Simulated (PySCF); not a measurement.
**C4H6 (2-butyne) at 5 levels**

Wanted: a comparison of 5 runs (HF/STO-3G, HF/def2-SVP, HF/aug-cc-pVDZ, M06-2X/pcseg-1, r2SCAN/6-311G**) of C4H6 (2-butyne). Input form: a Python script.

The calculation is run with PySCF 2.14.0.

### 1 The structure to begin with

The species is C4H6 (10 atoms), meant as a singlet with charge 0. SMILES: `CC#CC`. The coordinates come from a PBE0-D4/def2-TZVP relaxation.

Bond lengths: C1–C2 1.451 Å, C2–C3 1.202 Å, C3–C4 1.451 Å, C1–H5 1.093 Å, C1–H6 1.093 Å, C1–H7 1.093 Å, C4–H8 1.093 Å, C4–H9 1.093 Å, C4–H10 1.093 Å. Some angles: C1–C2–C3 180.0°, C2–C3–C4 180.0°, C2–C1–H5 111.1°, C2–C1–H6 111.1°, C2–C1–H7 111.1°, C3–C4–H8 111.1°, C3–C4–H9 111.1°, C3–C4–H10 111.1°, H5–C1–H6 107.8°, H5–C1–H7 107.8°.

### 2 Energy and gradient at HF/STO-3G (run 1)

Contents of run.py:

```python
# CC#CC
import pyscf.grad
from pyscf import gto, scf

mol = gto.M(
    atom='''
C     -0.988400     1.211300    -1.318100
C     -0.283900     0.351000    -0.385600
C      0.299800    -0.361500     0.386500
C      1.005100    -1.221500     1.318700
H     -1.555600     0.623200    -2.044200
H     -1.691300     1.865400    -0.795800
H     -0.291300     1.844700    -1.872600
H      2.083000    -1.195200     1.139600
H      0.830200    -0.909200     2.351500
H      0.675500    -2.259300     1.223000
''',
    max_memory=1860,
    spin=0,
    basis='sto-3g',
    verbose=4,
    charge=0,
)

mf = scf.RHF(mol)
mf.conv_tol = 1e-10
mf.kernel()
if not mf.converged:
    mf = mf.newton().run(mf.mo_coeff, mf.mo_occ)

etot = mf.e_tot
print('Final energy', etot)
grad = mf.Gradients().kernel()
mf.analyze()
```

On the command line:

```
$ OMP_NUM_THREADS=1 python run.py
```

Log:

```text
PySCF version 2.14.0

[... 58 lines left out ...]
converged SCF energy = -153.036367750247
[... 14 lines left out ...]
Nuclear Repulsion Energy =             100.368215785640331
[... 2 lines left out ...]
Two-electron Coulomb Energy =          174.621063149982831
[... 4 lines left out ...]
MO #2   energy= -11.0675602526962  occ= 2
[... 2 lines left out ...]
MO #5   energy= -1.00456800586975  occ= 2
[... 2 lines left out ...]
MO #8   energy= -0.602619740547963 occ= 2
[... 2 lines left out ...]
MO #11  energy= -0.540688366105192 occ= 2
[... 2 lines left out ...]
MO #14  energy= -0.302703590801998 occ= 2
[... 2 lines left out ...]
MO #17  energy= 0.395097001746624  occ= 0
[... 2 lines left out ...]
MO #20  energy= 0.699661409796106  occ= 0
[... 2 lines left out ...]
MO #23  energy= 0.752466626383556  occ= 0
[... 2 lines left out ...]
MO #26  energy= 1.50775183893498   occ= 0
 ** Mulliken pop on meta-lowdin orthogonal AOs  **
 ** Mulliken pop  **
pop of  0 C 1s            1.99977
pop of  0 C 2s            0.99501
pop of  0 C 2px           1.03908
pop of  0 C 2py           1.03153
pop of  0 C 2pz           1.02752
pop of  1 C 1s            1.99989
pop of  1 C 2s            1.02442
pop of  1 C 2px           1.01218
pop of  1 C 2py           1.01233
pop of  1 C 2pz           1.01246
pop of  2 C 1s            1.99989
pop of  2 C 2s            1.02443
pop of  2 C 2px           1.01212
pop of  2 C 2py           1.01236
pop of  2 C 2pz           1.01248
pop of  3 C 1s            1.99977
pop of  3 C 2s            0.99503
pop of  3 C 2px           1.03903
pop of  3 C 2py           1.03153
pop of  3 C 2pz           1.02753
pop of  4 H 1s            0.94860
pop of  5 H 1s            0.94860
pop of  6 H 1s            0.94859
pop of  7 H 1s            0.94859
pop of  8 H 1s            0.94861
pop of  9 H 1s            0.94861
 ** Mulliken atomic charges  **
charge of    0C =     -0.09291
charge of    1C =     -0.06129
charge of    2C =     -0.06129
charge of    3C =     -0.09290
charge of    4H =      0.05140
charge of    5H =      0.05140
charge of    6H =      0.05141
charge of    7H =      0.05141
charge of    8H =      0.05139
charge of    9H =      0.05139
Dipole moment(X, Y, Z, Debye):  0.00041,  0.00014, -0.00015
```

Run time: 1.5 s. Hardware: 1 thread of Intel Xeon at 2.70GHz, shared host; peak memory 0.12 GiB.

### 3 Energy and forces at HF/def2-SVP (run 2)

Contents of job.py:

```python
from pyscf import gto

mol = gto.M(
    atom='''
C     -0.988400     1.211300    -1.318100
C     -0.283900     0.351000    -0.385600
C      0.299800    -0.361500     0.386500
C      1.005100    -1.221500     1.318700
H     -1.555600     0.623200    -2.044200
H     -1.691300     1.865400    -0.795800
H     -0.291300     1.844700    -1.872600
H      2.083000    -1.195200     1.139600
H      0.830200    -0.909200     2.351500
H      0.675500    -2.259300     1.223000
''',
    basis='def2-svp',
    verbose=4,
    max_memory=1860,
)

hf = mol.RHF()
hf.conv_tol = 1e-10
hf.kernel()
if not hf.converged:
    hf = hf.newton().run(hf.mo_coeff, hf.mo_occ)

energy = hf.e_tot
print(f'total energy: {energy:.8f} hartree')
grad = hf.nuc_grad_method().kernel()
hf.analyze()
```

On the command line:

```
$ OMP_NUM_THREADS=1 python job.py
```

Log:

```text
PySCF version 2.14.0

[... 79 lines left out ...]
Two-electron Energy =                  150.799604183369439
[... 9 lines left out ...]
MO #6   energy= -0.993095054757003 occ= 2
[... 7 lines left out ...]
MO #14  energy= -0.362998218742261 occ= 2
[... 7 lines left out ...]
MO #22  energy= 0.313149775141467  occ= 0
[... 7 lines left out ...]
MO #30  energy= 0.707541605455206  occ= 0
[... 7 lines left out ...]
MO #38  energy= 0.901666206304251  occ= 0
[... 7 lines left out ...]
MO #46  energy= 1.31773942159973   occ= 0
[... 7 lines left out ...]
MO #54  energy= 1.79564417681571   occ= 0
[... 7 lines left out ...]
MO #62  energy= 2.07374349975746   occ= 0
[... 7 lines left out ...]
MO #70  energy= 2.40150759321187   occ= 0
[... 7 lines left out ...]
MO #78  energy= 3.04270698334068   occ= 0
[... 7 lines left out ...]
MO #86  energy= 4.02289235494015   occ= 0
[... 60 lines left out ...]
pop of  4 H 2px           0.00052
pop of  4 H 2py           0.00048
pop of  4 H 2pz           0.00083
pop of  5 H 1s            0.88551
pop of  5 H 2s            0.00867
pop of  5 H 2px           0.00077
pop of  5 H 2py           0.00068
pop of  5 H 2pz           0.00038
pop of  6 H 1s            0.88549
pop of  6 H 2s            0.00867
pop of  6 H 2px           0.00068
pop of  6 H 2py           0.00065
pop of  6 H 2pz           0.00051
pop of  7 H 1s            0.88549
pop of  7 H 2s            0.00867
pop of  7 H 2px           0.00172
pop of  7 H 2py           0.00004
pop of  7 H 2pz           0.00007
pop of  8 H 1s            0.88551
pop of  8 H 2s            0.00867
pop of  8 H 2px           0.00007
pop of  8 H 2py           0.00016
pop of  8 H 2pz           0.00161
pop of  9 H 1s            0.88552
pop of  9 H 2s            0.00867
pop of  9 H 2px           0.00017
pop of  9 H 2py           0.00162
pop of  9 H 2pz           0.00005
 ** Mulliken atomic charges  **
charge of    0C =     -0.23674
charge of    1C =     -0.07524
charge of    2C =     -0.07524
charge of    3C =     -0.23673
charge of    4H =      0.10398
charge of    5H =      0.10399
charge of    6H =      0.10400
charge of    7H =      0.10401
charge of    8H =      0.10398
charge of    9H =      0.10398
Dipole moment(X, Y, Z, Debye):  0.00087,  0.00037, -0.00034
```

It took 8.4 s on 1 thread of Intel Xeon at 2.70GHz, shared host; peak memory 0.17 GiB.

Runs 3 to 4 aren't shown in full; the table further down has their settings and results.

### 4 Energy and forces at r2SCAN/6-311G(d,p) (run 5)

Contents of run.py:

```python
# CC#CC
import pyscf.grad
from pyscf import gto, dft

molecule = gto.Mole()
molecule.atom = [
    ('C', (-0.988400, 1.211300, -1.318100)),
    ('C', (-0.283900, 0.351000, -0.385600)),
    ('C', (0.299800, -0.361500, 0.386500)),
    ('C', (1.005100, -1.221500, 1.318700)),
    ('H', (-1.555600, 0.623200, -2.044200)),
    ('H', (-1.691300, 1.865400, -0.795800)),
    ('H', (-0.291300, 1.844700, -1.872600)),
    ('H', (2.083000, -1.195200, 1.139600)),
    ('H', (0.830200, -0.909200, 2.351500)),
    ('H', (0.675500, -2.259300, 1.223000)),
]
molecule.verbose = 4
molecule.basis = '6-311g**'
molecule.spin = 0
molecule.max_memory = 1860
molecule.build()

mf = dft.RKS(molecule, xc='r2scan')
mf.grids.level = 5
mf.conv_tol = 1e-10
mf.kernel()
if not mf.converged:
    mf = mf.newton().run(mf.mo_coeff, mf.mo_occ)

etot = mf.e_tot
print('E = %.10f Eh' % etot)
grad = mf.Gradients().kernel()
dip = mf.dip_moment()
pop, q = mf.mulliken_pop()
```

On the command line:

```
$ OMP_NUM_THREADS=1 python run.py
```

Log:

```text
PySCF version 2.14.0

[... 81 lines left out ...]
converged SCF energy = -155.912711407848
[... 13 lines left out ...]
Dipole moment(X, Y, Z, Debye):  0.00089,  0.00038, -0.00036
[... 80 lines left out ...]
pop of  5 H 2s            0.47845
pop of  5 H 3s            0.08657
pop of  5 H 2px           0.00957
pop of  5 H 2py           0.00908
pop of  5 H 2pz           0.00741
pop of  6 H 1s            0.26875
pop of  6 H 2s            0.47845
pop of  6 H 3s            0.08656
pop of  6 H 2px           0.00893
pop of  6 H 2py           0.00890
pop of  6 H 2pz           0.00823
pop of  7 H 1s            0.26875
pop of  7 H 2s            0.47845
pop of  7 H 3s            0.08656
pop of  7 H 2px           0.01395
pop of  7 H 2py           0.00603
pop of  7 H 2pz           0.00608
pop of  8 H 1s            0.26873
pop of  8 H 2s            0.47846
pop of  8 H 3s            0.08658
pop of  8 H 2px           0.00627
pop of  8 H 2py           0.00649
pop of  8 H 2pz           0.01330
pop of  9 H 1s            0.26873
pop of  9 H 2s            0.47846
pop of  9 H 3s            0.08659
pop of  9 H 2px           0.00670
pop of  9 H 2py           0.01338
pop of  9 H 2pz           0.00598
 ** Mulliken atomic charges  **
charge of    0C =     -0.30679
charge of    1C =     -0.11372
charge of    2C =     -0.11370
charge of    3C =     -0.30679
charge of    4H =      0.14016
charge of    5H =      0.14016
charge of    6H =      0.14017
charge of    7H =      0.14018
charge of    8H =      0.14016
charge of    9H =      0.14016
```

Wall time 72 s (1 thread of Intel Xeon at 2.70GHz, shared host); peak memory 1.1 GiB.

### 5 The series

```tsv
run	level	integration grid	energy (Eh)	dipole moment (D)	HOMO energy (eV)	LUMO energy (eV)	wall time
1	HF/STO-3G	–	-153.036368	0.00	-8.24	10.75	1.5 s
2	HF/def2-SVP	–	-154.798454	0.00	-9.88	5.05	8.4 s
3	HF/aug-cc-pVDZ	–	-154.925418	0.00	-9.84	0.97	47 s
4	M06-2X/pcseg-1	5	-155.866113	0.00	-8.39	2.51	49 s
5	r2SCAN/6-311G**	5	-155.912711	0.00	-6.06	1.10	72 s
```

### 6 Summary of results

```
                       quantity          value
            run 5: total energy  -155.91271 Eh
           run 5: dipole moment         0.00 D
             run 5: HOMO energy       -6.06 eV
             run 5: LUMO energy        1.10 eV
           run 5: HOMO–LUMO gap        7.16 eV
run 5: largest force on an atom     0.528 eV/Å
```

**Reading.** The HOMO–LUMO gap runs from 7.16 eV (r2SCAN/6-311G**) to 18.99 eV (HF/STO-3G). The two ends differ in method and basis. Totals of different functionals can't be ranked against each other. In run 1 the basis is minimal, so the values are rough. All runs together took 3 min, the longest 72 s.
